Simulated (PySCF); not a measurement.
**A survey of 19F NMR shifts**

How the numbers were obtained: geometry from GFN2-xTB, σ from GIAO-PBE0/pcSseg-1, in PySCF 2.14 (isolated molecule, relativity neglected, rapidly exchanging positions averaged, one computed conformer).

Shieldings were converted by a linear fit to measured shifts: 19F: δ = 146.13 − 0.903σ +14.6 on sp3 carbon (rms 6.0 ppm, 223 shifts, 7.0 ppm with the 5 outliers that the fit left out vs CFCl3, solution or neat liquid). A few per cent of atoms miss by over 2 rms, more outside the fitted compound classes.

Question: Give the 19F shifts of `C[C@@]1(F)CS1`.

Answer: 
```tsv
compound	environment	δ (ppm)
C[C@@]1(F)CS1	fluorine on an sp3 carbon	-142.8
```

Question: Order these by 19F shift, lowest first.
A. FC1CSC1
B. C=C(F)SC
C. C=CSCF
D. C[C@@H]1S[C@H]1F

Answer: C (-194.1 ppm, fluorine on an sp3 carbon), D (-167.6 ppm, fluorine on an sp3 carbon), A (-135.8 ppm, fluorine on an sp3 carbon), B (-94.5 ppm, vinylic fluorine).

Cost: 5 timed runs behind this (PBE0/pcSseg-1 NMR shielding; inputs of 10 atoms) took 6.3 to 11 s of wall time each (median 7.8 s), on one thread of AMD EPYC 9R45 or Arm Neoverse V1. The hosts were shared, so the times are rough.
